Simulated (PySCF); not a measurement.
## Basis set benchmark on one molecule

Molecule: `CCCCS`, C4H10S.

Molfile (atoms numbered from 1):
```
C4H10S
     RDKit          3D

 15 14  0  0  0  0  0  0  0  0999 V2000
   -2.0603    0.6715    0.4674 C   0  0  0  0  0  0  0  0  0  0  0  0
   -0.9282    0.0409   -0.3281 C   0  0  0  0  0  0  0  0  0  0  0  0
    0.3667   -0.0787    0.4661 C   0  0  0  0  0  0  0  0  0  0  0  0
    1.4968   -0.7049   -0.3323 C   0  0  0  0  0  0  0  0  0  0  0  0
    3.0375   -0.9516    0.6016 S   0  0  0  0  0  0  0  0  0  0  0  0
   -2.2896    0.0823    1.3697 H   0  0  0  0  0  0  0  0  0  0  0  0
   -2.9833    0.7428   -0.1274 H   0  0  0  0  0  0  0  0  0  0  0  0
   -1.7975    1.6893    0.7980 H   0  0  0  0  0  0  0  0  0  0  0  0
   -0.7425    0.6329   -1.2419 H   0  0  0  0  0  0  0  0  0  0  0  0
   -1.2330   -0.9615   -0.6773 H   0  0  0  0  0  0  0  0  0  0  0  0
    0.6789    0.9226    0.8139 H   0  0  0  0  0  0  0  0  0  0  0  0
    0.1988   -0.6756    1.3788 H   0  0  0  0  0  0  0  0  0  0  0  0
    1.7098   -0.1241   -1.2441 H   0  0  0  0  0  0  0  0  0  0  0  0
    1.2180   -1.7177   -0.6664 H   0  0  0  0  0  0  0  0  0  0  0  0
    3.2951    0.3558    0.8235 H   0  0  0  0  0  0  0  0  0  0  0  0
  1  2  1  0
  2  3  1  0
  3  4  1  0
  4  5  1  0
  1  6  1  0
  1  7  1  0
  1  8  1  0
  2  9  1  0
  2 10  1  0
  3 11  1  0
  3 12  1  0
  4 13  1  0
  4 14  1  0
  5 15  1  0
M  END
```

Geometry PBE0-D3(BJ)/def2-SVP throughout; GIAO in PySCF 2.14, gas phase, one conformer, non-relativistic; equivalent atoms averaged; functional PBE0.

Reference values (measured; solution, not stated per compound (mostly CDCl3 or CCl4); Pretsch, Buehlmann, Badertscher, Structure Determination of Organic Compounds, 4th ed. (2009)): δ(H13/H14) = 2.52 ppm, δ(H11/H12) = 1.59 ppm, δ(H9/H10) = 1.43 ppm, δ(H6/H7/H8) = 0.92 ppm. Computed shifts are taken against TMS, calculated as an isolated molecule at each level.

How do the basis sets STO-3G, 6-31G, pcSseg-0, 6-31G*, def2-SVP, cc-pVDZ, pcSseg-1, 6-311+G(2d,p), aug-cc-pVDZ, def2-TZVP, IGLO-III, cc-pVTZ, pcSseg-2 perform against the reference? Times are CPU seconds on shared hosts with different chips, so compare them loosely.

Answers


| basis set | functions | H13/H14 | H11/H12 | H9/H10 | H6/H7/H8 | mean abs. error H | core-s |
| --- | --- | --- | --- | --- | --- | --- | --- |
| STO-3G | 39 | 0.83 | 0.75 | 0.71 | 0.72 | 0.86 | 3 |
| 6-31G | 69 | 2.33 | 1.58 | 1.45 | 1.12 | 0.11 | 5.8 |
| pcSseg-0 | 69 | 2.01 | 1.15 | 1.16 | 1.10 | 0.35 | 4.4 |
| 6-31G* | 94 | 2.21 | 1.54 | 1.34 | 0.99 | 0.13 | 8 |
| def2-SVP | 124 | 1.98 | 1.23 | 1.06 | 0.84 | 0.34 | 10 |
| cc-pVDZ | 124 | 2.10 | 1.32 | 1.15 | 0.91 | 0.24 | 8.4 |
| pcSseg-1 | 142 | 2.13 | 1.24 | 1.12 | 1.00 | 0.28 | 15 |
| 6-311+G(2d,p) | 203 | 2.32 | 1.46 | 1.23 | 0.93 | 0.14 | 23 |
| aug-cc-pVDZ | 209 | 2.33 | 1.54 | 1.30 | 1.02 | 0.12 | 17 |
| def2-TZVP | 221 | 2.25 | 1.48 | 1.25 | 0.94 | 0.14 | 27 |
| IGLO-III | 284 | 2.28 | 1.48 | 1.25 | 0.94 | 0.14 | 28 |
| cc-pVTZ | 294 | 2.27 | 1.46 | 1.24 | 0.95 | 0.15 | 30 |
| pcSseg-2 | 327 | 2.27 | 1.45 | 1.24 | 0.96 | 0.15 | 38 |

For ¹H the closest is 6-31G (0.11 ppm, with aug-cc-pVDZ, 6-31G* practically level) and the furthest STO-3G (0.86 ppm). Where a smaller basis beats a larger one, errors probably cancel; the largest sets show where the functional converges. One molecule is a small sample, and vibrational and solvent effects are absent from the calculation.

A small basis that lands close on one nucleus may do so by chance; judge by the trend and by all nuclei.

Hardware used for the timed runs behind this: one thread of Arm Neoverse V1 or Arm Neoverse V2 (where recorded). Some machines were shared with other jobs.
